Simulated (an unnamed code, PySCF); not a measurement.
Wanted: the gas-phase enthalpy of formation of O=C1CC1 at 298 K. Reaction (SMILES): O=C1CC1 + 4 C (CH4) -> C=O (CH2O) [formaldehyde] + 3 CC (C2H6) [ethane]; bond separation energy.

Each molecule is optimised on its own at B3LYP-D3(BJ)/def2-TZVP (unnamed code). Valence correlation only, unless marked. UHF or UKS for open shells. No spin-orbit coupling. No relativistic terms. CBS marks a two-point X^-3 extrapolation of the correlation energy; Hartree-Fock from the larger set. The bracket is a focal-point correction in the basis named. Thermal terms are rigid-rotor harmonic-oscillator values from B3LYP-D3(BJ) frequencies (PySCF) at 298.15 K and 1 atm. 1 Eh = 627.5095 kcal/mol. PBE is always shown; the other two functionals were drawn at random. The atomisation route leaves out scalar relativity and anharmonic zero-point terms, the atoms' spin-orbit terms, and in the frozen-core level the core correlation. Atomic data: G2/97 table in ASE.

Tabulated enthalpies of formation of the partners: C (CH4) -17.8 kcal/mol, ATcT 1.112; C=O (CH2O) -26.1 kcal/mol, ATcT 1.112; CC (C2H6) -20.0 kcal/mol, ATcT 1.112.

| level | computed ΔH of the reaction (kcal/mol) | ΔHf by atomisation and measured atoms (kcal/mol) |
|---|---|---|
| PBE/def2-TZVPD (unnamed code) | -14.7 | -25.4 |
| wB97M-V/def2-TZVPD (unnamed code) | -18.8 | 1.7 |
| wB97X-V/def2-TZVPD (unnamed code) | -19.6 | 2.4 |
| RI-MP2/CBS(cc-pVTZ,cc-pVQZ)+[CCSD(T)-MP2]/cc-pVTZ (unnamed code) | -20.8 | 6.4 |

Derive ΔHf from the reaction at each level, and compare how far the levels part by the two routes.


The partners sum to -14.9 kcal/mol (products minus other reactants), so ΔHf = (-14.9 - ΔH):
- PBE/def2-TZVPD: -0.2
- wB97M-V/def2-TZVPD: 3.9
- wB97X-V/def2-TZVPD: 4.7
- RI-MP2/CBS(cc-pVTZ,cc-pVQZ)+[CCSD(T)-MP2]/cc-pVTZ: 5.9
All levels span 6.1 kcal/mol by the reaction and 31.8 by atomisation; without PBE they span 2.0 and 4.7. The target has no sound value in the tables used.
